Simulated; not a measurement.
Program: an electronic-structure code.

Input:

```yaml
crystal:
  periodic: [false, false, false]
  atoms:
    - { symbol: B, position_ang: [-0.027692, 0.605215, 0.097246] }
    - { symbol: Cl, position_ang: [0.074137, 1.823256, 1.349135] }
    - { symbol: H, position_ang: [0.995102, 0.139856, -0.325999] }
    - { symbol: H, position_ang: [-1.112387, 0.300951, -0.315517] }
    - { symbol: Si, position_ang: [0.114271, -2.820753, 1.070521] }
    - { symbol: H, position_ang: [-0.663504, -2.918982, -0.195867] }
    - { symbol: H, position_ang: [1.569143, -2.951472, 0.780371] }
    - { symbol: H, position_ang: [-0.313224, -3.894611, 2.011133] }
    - { symbol: H, position_ang: [-0.141646, -1.49176, 1.700677] }
basis:
  gaussian: { orbitals: def2-SVP }
hamiltonian:
  xc: b3lyp
  dispersion: d4
neb:
  order_check: false
  images: 0
  f_tol: 0.05
  max_iterations: 8
  initial_path: linear
  final_atoms:
    - { symbol: B, position_ang: [-0.08163416, -0.48343948, -0.1211555] }
    - { symbol: Cl, position_ang: [0.38677613, 0.59665718, 2.06125603] }
    - { symbol: H, position_ang: [0.79957385, 0.12732813, -0.67379084] }
    - { symbol: H, position_ang: [-1.20619748, -0.05697963, -0.21928328] }
    - { symbol: Si, position_ang: [0.19454668, -2.39703561, 0.46156903] }
    - { symbol: H, position_ang: [-0.3026783, -3.33891671, -0.59308638] }
    - { symbol: H, position_ang: [1.61710881, -2.75585712, 0.75408082] }
    - { symbol: H, position_ang: [-0.58667784, -2.69839156, 1.7105569] }
    - { symbol: H, position_ang: [-0.32661769, -0.20166519, 2.79155322] }
```

Launched with:

```bash
$ dft run input.yaml --threads 1 --pin off --max-ram 2048MiB --backend cpu --events-out ev --progress --plain --runs-dir out
```

Q: What does the program answer?

A: The input was rejected before any iteration.

```
Error: invalid value for `neb.images`: must be ≥ 1; got 0
```

The B3LYP-D4/def2-SVP path search behind this (9 atoms in its input) lasted 0.02 s of wall time on one thread of Arm Neoverse V2. The host was shared, so the time is rough. The program was a development build.
